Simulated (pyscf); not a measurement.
Structures and frequencies: ωB97X-D3(BJ)/def2-SVP in PySCF. Correlated levels are frozen-core, on RHF or UHF. ΔMP2 is the change of the MP2 total energy from the triple- to the quadruple-zeta basis.

SMILES: [O]=[Hf]([Cl])[OH]
```xyz
5

O     -0.1318     0.5924     1.4974
Hf    -1.0054     0.0594     0.0717
O     -0.6734    -1.8251    -0.2992
Cl    -3.2340     0.9170    -0.0850
H     -0.2281    -2.6028     0.0474
```

### Question
How much does it cost (ΔH, 298 K, CCSD(T)/def2-TZVPP + ΔMP2(QZVPP)) to split O=Hf(OH)–Cl at its Hf–O bond into [O=Hf–Cl]• + OH•?

### Answer
Hf–O to [O=Hf–Cl]• + OH•: 122.8 kcal/mol. The radicals are drawn with the spin at the cut bond; how far it spreads was not checked. The CCSD(T) − MP2 part came from the unnamed code, without density fitting, on the same reference. The frozen core leaves the outer d or s,p core shells of the metals and heavy elements correlated in the MP2 and CC values, and def2-TZVPP describes them poorly, which can shift differences by a few kcal/mol. Left out: the spin-orbit lowering of OH. Open-shell species with a d-block atom are single-reference here; other states, and whether the spin sits on metal or ligand, were not checked. Elements past Kr carry the def2 core potentials, without spin-orbit coupling.
